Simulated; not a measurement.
input.yaml

```yaml
crystal:
  periodic: [false, false, false]
  atoms:
    - { symbol: Al, position_ang: [0.0, 0.0, 0.0] }
    - { symbol: "N", position_ang: [1.379, 0.0, 1.6102] }
    - { symbol: H, position_ang: [0.502, -0.2713, 2.1402] }
    - { symbol: H, position_ang: [2.256, 0.2713, 2.1402] }
    - { symbol: H, position_ang: [1.7491, 0.0, 0.1958] }
    - { symbol: H, position_ang: [-1.351, 0.0, -0.78] }
basis:
  gaussian: { orbitals: def2-SVPD }
hamiltonian:
  xc: revpbe
relax:
  f_tol: 0.15
  max_steps: 25
  restrain:
    - { distance: [1, 4], at: 2.26, k: 30.0 }
    - { distance: [0, 1], at: 1.92, k: 30.0 }
    - { distance: [0, 4], at: 1.56, k: 30.0 }
```

Command:

```bash
$ dft run input.yaml --threads 2 --pin off --max-ram 3072MiB --backend cpu --events-out ev --progress --plain --runs-dir out
```

Hardware: 2 threads of Intel(R) Xeon(R) Platinum 8259CL CPU @ 2.50GHz (Skylake/Cascade Lake), on a shared host.

Task: Roughly how long does this run take, and how much memory?

Result: 8.3 s, with a peak of 0.14 GiB, for 8 ionic steps.
